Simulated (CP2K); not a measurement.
**C2HF3 (trifluoroethylene) at PM6**

Aim: the vertical singlet–triplet gap of C2HF3 (trifluoroethylene) at PM6, from 2 runs. 

Program for the calculation: CP2K 2026.2.

2 further runs of the same task are left out: 1 that didn't finish, 1 set aside as unsound or not needed.

## 1. The molecule

C2HF3: 6 atoms, total charge 0, spin state singlet. As SMILES, `FC=C(F)F`. The shape is that of a PBE0-D4/def2-TZVP optimisation.

Bond lengths: F1–C2 1.333 Å, C2–C3 1.321 Å, C3–F4 1.308 Å, C3–F5 1.312 Å, C2–H6 1.079 Å. Angles: F1–C2–C3 120.7°, C2–C3–F4 125.1°, C2–C3–F5 122.9°, F4–C3–F5 112.0°, F1–C2–H6 116.4°, C3–C2–H6 122.8°.

## 2. A single-point energy at PM6

File molecule.pdb:

```
HETATM    1 F    MOL A   1      -0.886  -0.776   1.312  1.00  0.00           F
HETATM    2 C    MOL A   1      -0.353   0.182   0.554  1.00  0.00           C
HETATM    3 C    MOL A   1       0.343  -0.121  -0.527  1.00  0.00           C
HETATM    4 F    MOL A   1       0.578  -1.334  -0.955  1.00  0.00           F
HETATM    5 F    MOL A   1       0.886   0.787  -1.303  1.00  0.00           F
HETATM    6 H    MOL A   1      -0.525   1.198   0.873  1.00  0.00           H
END
```

File run.inp:

```
&GLOBAL
  PROJECT_NAME run
  RUN_TYPE ENERGY
  PRINT_LEVEL MEDIUM
&END

&FORCE_EVAL
  METHOD QUICKSTEP
  &DFT
    &QS
      METHOD PM6
      EPS_DEFAULT 1.0E-10
      &SE
        &COULOMB
          CUTOFF [angstrom] 50
          RC_RANGE [angstrom] 0
        &END
        &EXCHANGE
          CUTOFF [angstrom] 50
          RC_RANGE [angstrom] 0
        &END
      &END
    &END
    &POISSON
      PERIODIC NONE
      POISSON_SOLVER ANALYTIC
    &END
    &SCF
      SCF_GUESS ATOMIC
      EPS_SCF 1.0E-06
      MAX_SCF 80
      ADDED_MOS 4
      &DIAGONALIZATION
        ALGORITHM STANDARD
      &END
      &MIXING
        METHOD DIRECT_P_MIXING
        ALPHA 0.4
      &END
    &END
    &PRINT
      &MOMENTS
        PERIODIC F
        REFERENCE COM
        MAX_MOMENT 1
      &END
      &MO ON
        ENERGIES T
        OCCUPATION_NUMBERS T
        NDIGITS 6
        &EACH
          QS_SCF 0
        &END
        ADD_LAST NUMERIC
      &END
      &HIRSHFELD OFF
      &END
    &END
  &END
  &SUBSYS
    # box in angstrom
    &CELL
      ABC 11.8 12.5 12.6
      PERIODIC NONE
    &END
    &TOPOLOGY
      COORD_FILE_NAME molecule.pdb
      COORD_FILE_FORMAT PDB
      CONN_FILE_FORMAT OFF
      &CENTER_COORDINATES
      &END
    &END
  &END
&END
```

Run with:

```sh
$ OMP_NUM_THREADS=1 cp2k.psmp -i run.inp -o run.out
```

Standard output:

```text
CP2K| version string:                                       CP2K version 2026.2
 CP2K| Input file name                                                   run.inp

 GLOBAL| Basis set file name                                           BASIS_SET
 GLOBAL| Potential file name                                           POTENTIAL
 GLOBAL| Coordinate file name                                       molecule.pdb
 GLOBAL| Method name                                                        CP2K
 GLOBAL| Project name                                                        run
 GLOBAL| Run type                                                         ENERGY
 GLOBAL| FFT library                                                       FFTW3
 GLOBAL| Diagonalization library                                       ScaLAPACK
 GLOBAL| Global print level                                               MEDIUM
 GLOBAL| Total number of message passing processes                             1
 GLOBAL| Number of threads for this process                                    1
 GLOBAL| CPU model name                          Intel(R) Xeon(R) Platinum 8488C

 CELL| Volume [angstrom^3]:                                          1858.500000
 CELL| Vector a [angstrom]:      11.800     0.000     0.000   |a| =    11.800000
 CELL| Vector b [angstrom]:       0.000    12.500     0.000   |b| =    12.500000
 CELL| Vector c [angstrom]:       0.000     0.000    12.600   |c| =    12.600000
 CELL| Angle (b,c), alpha [degree]:                                    90.000000
 CELL| Angle (a,c), beta  [degree]:                                    90.000000
 CELL| Angle (a,b), gamma [degree]:                                    90.000000
 CELL| Numerically orthorhombic:                                             YES
 CELL| Periodicity                                                          NONE

                                   2008 - 2015

 SEMIEMPIRICAL|                             Coulomb Integral cutoff/taper values
 SEMIEMPIRICAL| Cutoff [a.u.]                                             94.486
 SEMIEMPIRICAL| Taper  [a.u.]                                             94.486
 SEMIEMPIRICAL| Range  [a.u.]                                              0.000

 SEMIEMPIRICAL|                            Exchange Integral cutoff/taper values
 SEMIEMPIRICAL| Cutoff [a.u.]                                             94.486
 SEMIEMPIRICAL| Taper  [a.u.]                                             94.486
 SEMIEMPIRICAL| Range  [a.u.]                                              0.000

 ATOMIC KIND INFORMATION

  1. Atomic kind: F                                     Number of atoms:       3

     Orbital Basis Set                                           Fluorine_STO-6G

       Number of orbital shell sets:                                           2
       Number of orbital shells:                                               2
       Number of primitive Cartesian functions:                               12
       Number of Cartesian basis functions:                                    4
       Number of spherical basis functions:                                    4
       Norm type:                                                              2

     AE Potential information for                                       Fluorine
       Gaussian exponent of the core charge distribution:               3.858025
       Electronic configuration (s p d ...):                       2   5   0   0

  2. Atomic kind: C                                     Number of atoms:       2

     Orbital Basis Set                                             Carbon_STO-6G

       Number of orbital shell sets:                                           2
       Number of orbital shells:                                               2
       Number of primitive Cartesian functions:                               12
       Number of Cartesian basis functions:                                    4
       Number of spherical basis functions:                                    4
       Norm type:                                                              2

     AE Potential information for                                         Carbon
       Gaussian exponent of the core charge distribution:               3.373250
       Electronic configuration (s p d ...):                       2   2   0   0

  3. Atomic kind: H                                     Number of atoms:       1

     Orbital Basis Set                                           Hydrogen_STO-6G

       Number of orbital shell sets:                                           1
       Number of orbital shells:                                               1
       Number of primitive Cartesian functions:                                6
       Number of Cartesian basis functions:                                    1
       Number of spherical basis functions:                                    1
       Norm type:                                                              2

     AE Potential information for                                       Hydrogen
       Gaussian exponent of the core charge distribution:              12.500000
       Electronic configuration (s p d ...):                       1   0   0   0

 MOLECULE KIND INFORMATION

 All atoms are their own molecule, skipping detailed information

 TOTAL NUMBERS AND MAXIMUM NUMBERS

  Total number of            - Atomic kinds:                                   3
                             - Atoms:                                          6
                             - Shell sets:                                    11
                             - Shells:                                        11
                             - Primitive Cartesian functions:                 66
                             - Cartesian basis functions:                     21
                             - Spherical basis functions:                     21

  Maximum angular momentum of the orbital basis functions:                     1

 MODULE QUICKSTEP: ATOMIC COORDINATES IN ANGSTROM

   Atom Kind Element         X             Y             Z       Z(eff)     Mass
      1    1 F     9      5.014000      5.542000      7.607500   7.0000  18.9984
      2    2 C     6      5.547000      6.500000      6.849500   4.0000  12.0107
      3    2 C     6      6.243000      6.197000      5.768500   4.0000  12.0107
      4    1 F     9      6.478000      4.984000      5.340500   7.0000  18.9984
      5    1 F     9      6.786000      7.105000      4.992500   7.0000  18.9984
      6    3 H     1      5.375000      7.516000      7.168500   1.0000   1.0079

 SCF PARAMETERS         Density guess:                                    ATOMIC
                        --------------------------------------------------------
                        max_scf:                                              80
                        max_scf_history:                                       0
                        max_diis:                                              4
                        --------------------------------------------------------
                        eps_scf:                                        1.00E-06
                        eps_scf_history:                                0.00E+00
                        eps_diis:                                       1.00E-01
                        eps_eigval:                                     1.00E-05
                        --------------------------------------------------------
                        level_shift [a.u.]:                             0.000000
                        added MOs                                         4    0
                        --------------------------------------------------------
                        Mixing method:                           DIRECT_P_MIXING
                        --------------------------------------------------------
                        No outer SCF

 PW_GRID| Information for grid number                                          1
 PW_GRID| Cutoff [a.u.]                                                      1.0
 PW_GRID| spherical cutoff:                                                   NO
 PW_GRID|   Bounds   1             -6       5                Points:          12
 PW_GRID|   Bounds   2             -6       5                Points:          12
 PW_GRID|   Bounds   3             -6       5                Points:          12
 PW_GRID| Volume element (a.u.^3)   7.258         Volume (a.u.^3)     12541.7798
 PW_GRID| Grid span                                                    FULLSPACE

 POISSON| Solver                                                        ANALYTIC
 POISSON| Periodicity                                                       NONE

 Extrapolation method: initial_guess

 Number of electrons:                                                         30
 Number of occupied orbitals:                                                 15
 Number of molecular orbitals:                                                19

 Number of orbital functions:                                                 21
 Number of independent orbital functions:                                     21

 SCF WAVEFUNCTION OPTIMIZATION

  Step     Update method      Time    Convergence         Total energy    Change
  ------------------------------------------------------------------------------
     1 P_Mix/Diag. 0.40E+00    0.0     0.65857586       -56.5853824689 -5.66E+01
     2 P_Mix/Diag. 0.40E+00    0.0     0.39253894       -58.2067240821 -1.62E+00
     3 P_Mix/Diag. 0.40E+00    0.0     0.25403573       -59.3466197495 -1.14E+00
     4 P_Mix/Diag. 0.40E+00    0.0     0.17082510       -60.1048332775 -7.58E-01
     5 P_Mix/Diag. 0.40E+00    0.0     0.12687750       -60.5933986038 -4.89E-01
     6 P_Mix/Diag. 0.40E+00    0.0     0.10538245       -60.9023077744 -3.09E-01
     7 P_Mix/Diag. 0.40E+00    0.0     0.08548910       -61.0953962832 -1.93E-01
     8 DIIS/Diag.  0.11E-01    0.0     0.13247144       -61.2152566876 -1.20E-01
     9 P_Mix/Diag. 0.40E+00    0.0     0.00179406       -61.4087217738 -1.93E-01
    10 DIIS/Diag.  0.21E-03    0.0     0.00198986       -61.4087252402 -3.47E-06
    11 DIIS/Diag.  0.46E-03    0.0     0.00082001       -61.4087358264 -1.06E-05
    12 DIIS/Diag.  0.51E-03    0.0     0.00017824       -61.4087333176  2.51E-06
    13 DIIS/Diag.  0.54E-03    0.0     0.00010198       -61.4087325677  7.50E-07
    14 DIIS/Diag.  0.53E-03    0.0     0.00331999       -61.4087330007 -4.33E-07
    15 DIIS/Diag.  0.17E-04    0.0     0.00006448       -61.4087399909 -6.99E-06
    16 DIIS/Diag.  0.36E-05    0.0     0.00000758       -61.4087399958 -4.84E-09
    17 DIIS/Diag.  0.24E-05    0.0     0.00001002       -61.4087399959 -1.67E-10
    18 DIIS/Diag.  0.76E-06    0.0     0.00000350       -61.4087399960 -8.10E-11
    19 DIIS/Diag.  0.13E-06    0.0     0.00000022       -61.4087399960 -5.07E-12

  *** SCF run converged in    19 steps ***

  Core-core repulsion energy [eV]:                           2225.61236223464402
  Core Hamiltonian energy [eV]:                             -2772.12747571190994
  Two-electron integral energy [eV]:                        -2249.00336540417993
  Electronic energy [eV]:                                   -3896.62915841399990

  Total energy [eV]:                                        -1671.01679617935565

  Atomic reference energy [eV]:                              1665.66065234529242
  Heat of formation [kcal/mol]:                              -123.51562086607041

 MO| EIGENVALUES AND OCCUPATION NUMBERS
 MO|
 MO|  Index      Eigenvalue [a.u.]        Eigenvalue [eV]             Occupation
 MO|      1              -1.589520             -43.253030               2.000000
 MO|      2              -1.583502             -43.089287               2.000000
 MO|      3              -1.564450             -42.570842               2.000000
 MO|      4              -1.023658             -27.855151               2.000000
 MO|      5              -0.812032             -22.096522               2.000000
 MO|      6              -0.720445             -19.604312               2.000000
 MO|      7              -0.695387             -18.922447               2.000000
 MO|      8              -0.684330             -18.621555               2.000000
 MO|      9              -0.633641             -17.242255               2.000000
 MO|     10              -0.633174             -17.229544               2.000000
 MO|     11              -0.626766             -17.055170               2.000000
 MO|     12              -0.606595             -16.506303               2.000000
 MO|     13              -0.583622             -15.881155               2.000000
 MO|     14              -0.534169             -14.535475               2.000000
 MO|     15              -0.403672             -10.984465               2.000000
 MO|     16              -0.001693              -0.046071               0.000000
 MO|     17               0.061413               1.671140               0.000000
 MO|     18               0.076437               2.079949               0.000000
 MO|     19               0.123466               3.359681               0.000000
 MO| Sum:                                                              30.000000
 MO| E(Fermi):           -0.403672 a.u.        -10.984465 eV
 MO| Band gap:            0.401979 a.u.         10.938395 eV

 POPULATION ANALYSIS

  # Atom   Element   Kind        Atomic population                    Net charge
       1      F         1                 7.082079                     -0.082079
       4      F         1                 7.098878                     -0.098878
       5      F         1                 7.106215                     -0.106215
       2      C         2                 4.146207                     -0.146207
       3      C         2                 3.761410                      0.238590
       6      H         3                 0.805211                      0.194789
 # Total charge                          30.000000                     -0.000000

 SE_DIPOLE| Dipole type                                             non-periodic
 SE_DIPOLE| Moment [a.u.]           0.04390482      -0.43435528      -0.09083604
 SE_DIPOLE| Moment [Debye]          0.11159492      -1.10402090      -0.23088217
 SE_DIPOLE| Derivative [a.u.]       0.00000000       0.00000000       0.00000000

 ENERGY| Total FORCE_EVAL ( QS ) energy [hartree]            -61.408739996027137

 MEMORY| Estimated peak process memory [MiB]                                 187

 -------------------------------------------------------------------------------
 ----                             MULTIGRID INFO                            ----
 -------------------------------------------------------------------------------
 total grid count     :           930              cutoff [a.u.]            1.00

 -------------------------------------------------------------------------------
 -                                                                             -
 -                                T I M I N G                                  -
 -                                                                             -
 -------------------------------------------------------------------------------
 SUBROUTINE                       CALLS  ASD         SELF TIME        TOTAL TIME
                                MAXIMUM       AVERAGE  MAXIMUM  AVERAGE  MAXIMUM
 CP2K                                 1  1.0    0.003    0.003    0.028    0.028
 qs_energies                          1  2.0    0.000    0.000    0.021    0.021
 scf_env_do_scf                       1  3.0    0.000    0.000    0.020    0.020
 scf_env_do_scf_inner_loop           19  4.0    0.001    0.001    0.020    0.020
 qs_scf_new_mos                      19  5.0    0.000    0.000    0.015    0.015
 calculate_dm_sparse                 19  6.0    0.000    0.000    0.009    0.009
 cp_dbcsr_plus_fm_fm_t               19  7.0    0.000    0.000    0.008    0.008
 dbcsr_multiply_generic              19  8.0    0.000    0.000    0.006    0.006
 make_m2s                            38  9.0    0.000    0.000    0.004    0.004
 qs_ks_update_qs_env                 19  5.0    0.000    0.000    0.004    0.004
 rebuild_ks_matrix                   19  6.0    0.000    0.000    0.003    0.003
 build_se_fock_matrix                19  7.0    0.000    0.000    0.003    0.003
 build_fock_matrix_coulomb           19  8.0    0.000    0.000    0.003    0.003
 qs_init_subsys                       1  2.0    0.000    0.000    0.003    0.003
 eigensolver_simple                  19  6.0    0.000    0.000    0.002    0.002
 -------------------------------------------------------------------------------

 -------------------------------------------------------------------------------
```

Wall time 0.91 s (1 thread of Intel Xeon Platinum 8488C (Sapphire Rapids), shared host); peak memory 0.19 GiB.

(Part 1 of 2 ends here.)
